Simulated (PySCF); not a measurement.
# One shape, several levels: C3H9NP− (SMILES CCN(C)[PH-])

We compute a comparison of 4 runs (CAM-B3LYP/6-31G, B3LYP/6-31G*, PBE0/def2-SVP) of C3H9NP−. The job is set up through a Python script.

The results are computed with PySCF 2.14.0.

### Step 1. The structure to begin with

The species is C3H9NP− (14 atoms), meant as a singlet with charge -1. As SMILES, `CCN(C)[PH-]`. Geometry: relaxed at GFN2-xTB. This is one conformer, not always the lowest.

Bond lengths: C1–C2 1.532 Å, C2–N3 1.442 Å, N3–C4 1.441 Å, N3–P5 1.778 Å, C1–H6 1.090 Å, C1–H7 1.088 Å, C1–H8 1.089 Å, C2–H9 1.092 Å, C2–H10 1.109 Å, C4–H11 1.105 Å, C4–H12 1.088 Å, C4–H13 1.100 Å, P5–H14 1.373 Å. Some angles: C1–C2–N3 112.1°, C2–N3–C4 112.6°, C2–N3–P5 115.0°, C4–N3–P5 115.3°, C1–C2–H9 109.2°, C1–C2–H10 108.6°, N3–C2–H9 106.9°, N3–C2–H10 112.2°, C2–C1–H6 110.1°, C2–C1–H7 109.5°.

### Step 2. Energy and gradient at CAM-B3LYP/6-31G (run 1)

File job.py:

```python
import pyscf.grad
from pyscf import gto, dft

system = gto.M(
    atom='''
C     -1.925612    -1.564353     2.201833
C      0.567579    -0.199536     1.649334
N      1.047022     0.016951    -1.024307
C     -0.463625     1.950519    -2.203647
P      4.293628     0.001512    -1.891786
H     -2.107801    -1.915785     4.224029
H     -1.963482    -3.358913     1.201015
H     -3.534071    -0.438001     1.587597
H      2.127416    -1.287622     2.451617
H      0.531863     1.666927     2.599923
H     -0.392647     3.779452    -1.199258
H      0.227863     2.233940    -4.118828
H     -2.451598     1.349227    -2.292540
H      4.043466    -2.234318    -3.184963
''',
    charge=-1,
    max_memory=1860,
    spin=0,
    verbose=4,
    unit='bohr',
    basis='6-31g',
)

ks = dft.RKS(system)
ks.xc = 'cam-b3lyp'
ks.grids.level = 5
ks.conv_tol = 1e-10
ks.kernel()
if not ks.converged:
    ks = ks.newton().run(ks.mo_coeff, ks.mo_occ)

etot = ks.e_tot
print('Final energy', etot)
grad = ks.Gradients().kernel()
ks.analyze()
```

Launch:

```
$ OMP_NUM_THREADS=1 python job.py
```

What it wrote:

```text
PySCF version 2.14.0

[... 99 lines left out ...]
Total Energy =                        -515.603075920173069
[... 10 lines left out ...]
MO #4   energy= -10.0937170685476  occ= 2
[... 8 lines left out ...]
MO #13  energy= -0.503397595446236 occ= 2
[... 8 lines left out ...]
MO #22  energy= -0.190047502150203 occ= 2
[... 8 lines left out ...]
MO #31  energy= 0.364382909306404  occ= 0
[... 8 lines left out ...]
MO #40  energy= 0.623123065971368  occ= 0
[... 8 lines left out ...]
MO #49  energy= 0.921211924095654  occ= 0
[... 8 lines left out ...]
MO #58  energy= 1.20800610589937   occ= 0
[... 8 lines left out ...]
MO #67  energy= 1.88179352502546   occ= 0
[... 85 lines left out ...]
WARN: System has nonzero charge -1; the dipole moment is origin-dependent.
Location of origin: [0. 0. 0.]

Dipole moment(X, Y, Z, Debye): -8.82178, -0.10173,  3.88455
```

Wall time 44 s (1 thread of AMD EPYC 9R14 (Zen 4), shared host); peak memory 0.68 GiB.

### Step 3. Energy and gradient at B3LYP/6-31G(d) (spherical functions) (run 2)

File input.py:

```python
from pyscf import gto, dft

mol = gto.M(
    atom=[
    ('C', (-1.018990, -0.827820, 1.165160)),
    ('C', (0.300350, -0.105590, 0.872790)),
    ('N', (0.554060, 0.008970, -0.542040)),
    ('C', (-0.245340, 1.032170, -1.166120)),
    ('P', (2.272090, 0.000800, -1.001090)),
    ('H', (-1.115400, -1.013790, 2.235260)),
    ('H', (-1.039030, -1.777460, 0.635550)),
    ('H', (-1.870150, -0.231780, 0.840120)),
    ('H', (1.125780, -0.681380, 1.297340)),
    ('H', (0.281450, 0.882100, 1.375820)),
    ('H', (-0.207780, 2.000000, -0.634620)),
    ('H', (0.120580, 1.182150, -2.179590)),
    ('H', (-1.297330, 0.713980, -1.213160)),
    ('H', (2.139710, -1.182350, -1.685410)),
],
    verbose=4,
    spin=0,
    basis='6-31g*',
    max_memory=1860,
    charge=-1,
)

ks = dft.RKS(mol, xc='b3lyp')
ks.conv_tol = 1e-10
ks.grids.level = 5
ks.kernel()
if not ks.converged:
    ks = ks.newton().run(ks.mo_coeff, ks.mo_occ)

energy = ks.e_tot
print(f'total energy: {energy:.8f} hartree')
grad = ks.nuc_grad_method().kernel()
ks.analyze()
```

Launch:

```
$ OMP_NUM_THREADS=1 python input.py
```

What it wrote:

```text
PySCF version 2.14.0

[... 100 lines left out ...]
Nuclear Repulsion Energy =             233.838375215300687
[... 13 lines left out ...]
MO #8   energy= -4.42995973475295  occ= 2
[... 11 lines left out ...]
MO #20  energy= -0.203440549647524 occ= 2
[... 11 lines left out ...]
MO #32  energy= 0.322428877752205  occ= 0
[... 11 lines left out ...]
MO #44  energy= 0.695479304506273  occ= 0
[... 11 lines left out ...]
MO #56  energy= 1.02187677600989   occ= 0
[... 11 lines left out ...]
MO #68  energy= 1.33802349455594   occ= 0
[... 11 lines left out ...]
MO #80  energy= 2.19892993198085   occ= 0
[... 11 lines left out ...]
MO #92  energy= 2.97382690871437   occ= 0
[... 110 lines left out ...]
WARN: System has nonzero charge -1; the dipole moment is origin-dependent.
Location of origin: [0. 0. 0.]

Dipole moment(X, Y, Z, Debye): -8.64669, -0.17518,  3.79389
```

It took 33 s on 1 thread of AMD EPYC 9R14 (Zen 4), shared host; peak memory 0.94 GiB.

Run 3 isn't shown in full; the table further down has it.

### Step 4. Energy and gradient at PBE0/def2-SVP (run 4)

File input.py:

```python
# CCN(C)[PH-]
from pyscf import gto, dft

mol = gto.Mole()
mol.atom = '''
C     -1.018990    -0.827820     1.165160
C      0.300350    -0.105590     0.872790
N      0.554060     0.008970    -0.542040
C     -0.245340     1.032170    -1.166120
P      2.272090     0.000800    -1.001090
H     -1.115400    -1.013790     2.235260
H     -1.039030    -1.777460     0.635550
H     -1.870150    -0.231780     0.840120
H      1.125780    -0.681380     1.297340
H      0.281450     0.882100     1.375820
H     -0.207780     2.000000    -0.634620
H      0.120580     1.182150    -2.179590
H     -1.297330     0.713980    -1.213160
H      2.139710    -1.182350    -1.685410
'''
mol.basis = 'def2-svp'
mol.max_memory = 1860
mol.verbose = 3
mol.charge = -1
mol.build()

myscf = dft.RKS(mol)
myscf.xc = 'pbe0'
myscf.grids.level = 5
myscf.conv_tol = 1e-10
myscf.kernel()
if not myscf.converged:
    myscf = myscf.newton().run(myscf.mo_coeff, myscf.mo_occ)

e_tot = myscf.e_tot
print('E(%s) = %.9f' % ('PBE0', e_tot))
grad = myscf.nuc_grad_method().kernel()
dip = myscf.dip_moment()
pop, q = myscf.mulliken_pop()
```

Launch:

```
$ OMP_NUM_THREADS=1 python input.py
```

What it wrote:

```text
converged SCF energy = -515.222882327071
E(PBE0) = -515.222882327
--------------- RKS gradients ---------------
         x                y                z
0 C    -0.0109642840    -0.0084561410    -0.0024951756
1 C     0.0120477469     0.0096103241     0.0124577175
2 N     0.0044794408    -0.0105805330    -0.0089217733
[... 10 lines of this table left out ...]
13 H    -0.0037298252     0.0289172589     0.0185448264
----------------------------------------------

WARN: System has nonzero charge -1; the dipole moment is origin-dependent.
Location of origin: [0. 0. 0.]

Dipole moment(X, Y, Z, Debye): -8.13636, -0.07298,  3.70977
[... 134 lines left out ...]
charge of   13H =     -0.13848
```

Wall time 36 s (1 thread of AMD EPYC 9R14 (Zen 4), shared host); peak memory 1.3 GiB.

### Step 5. The series

| run | level | Cartesian functions | energy (Eh) | HOMO energy (eV) | LUMO energy (eV) | HOMO–LUMO gap (eV) | wall time |
| --- | --- | --- | --- | --- | --- | --- | --- |
| 1 | CAM-B3LYP/6-31G | no | -515.603076 | 0.25 | 7.70 | 7.45 | 44 s |
| 2 | B3LYP/6-31G* (spherical functions) | no | -515.795089 | 1.79 | 6.36 | 4.57 | 33 s |
| 3 | B3LYP/6-31G* (Cartesian functions) | yes | -515.800627 | 1.79 | 6.36 | 4.57 | 33 s |
| 4 | PBE0/def2-SVP | no | -515.222882 | 1.64 | 5.68 | 4.05 | 36 s |

### Step 6. Outcome

| quantity | value |
| --- | --- |
| run 4: total energy | -515.22288 Eh |
| run 4: HOMO energy | 1.64 eV |
| run 4: LUMO energy | 5.68 eV |
| run 4: HOMO–LUMO gap (to an unbound level, set by the basis) | 4.05 eV |
| run 4: largest force on an atom | 1.777 eV/Å |

**Reading.** The HOMO–LUMO gap runs from 4.05 eV (PBE0/def2-SVP) to 7.45 eV (CAM-B3LYP/6-31G). The two ends differ in method and basis. The empty levels of an anion lie above zero and hang on the basis. Totals of different functionals can't be ranked against each other. In runs 1, 2, 3, 4 the HOMO lies above zero, so the outermost electron may be held by the basis alone. All runs together took 2.4 min, the longest 44 s.
